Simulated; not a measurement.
C3H6O3 can be A, `COCOC=O`, or B, `O=CCOCO`.

Isolated molecules relaxed with PBE0-D4/def2-TZVP; ΔE leaves out vibrations. CCSD(T)/CBS is the MP2 limit (def2-TZVPP, def2-QZVPP) plus CCSD(T) − MP2 in def2-TZVPP, frozen cores. Functionals use def2-TZVPP. B3LYP here is the variant with VWN-RPA as its local correlation; programs differ in this. Each species was taken in one conformer, which may not be the lowest.

Task: Which is lower in electronic energy at CCSD(T)/CBS, and by how much? (An estimate is asked.)

Result: The calculation gave: A, by 9.1 kcal/mol.

Task: Give E(B) − E(A) in kcal/mol with B3LYP, HF/def2-TZVPP, CCSD(T)/def2-TZVPP, ωB97M-V, B3LYP-D4, r2SCAN-D4, PBE-D4. (An estimate is asked.)

Result: the program gave: B3LYP 11.2, HF/def2-TZVPP 11.1, CCSD(T)/def2-TZVPP 9.7, ωB97M-V 9.9, B3LYP-D4 10.8, r2SCAN-D4 11.8, PBE-D4 10.9. None reverses the order clearly.

Largest T1 diagnostic: 0.014.

In def2-TZVPP, CCSD(T) changes the Hartree–Fock value by −1.4 kcal/mol (the triples alone add +0.4 kcal/mol) and MP2 changes it by −0.9 kcal/mol.

Wall times of runs on species here (12 atoms): PBE-D4/def2-TZVPP single point (2 runs), 2.5 to 2.8 s each; CCSD(T)/def2-TZVPP single point (2 runs), 4.1 to 5.6 min each. They ran on 4 threads of Arm Neoverse V1 (where recorded). Some hosts were shared, so the times are rough. The program was a development build.
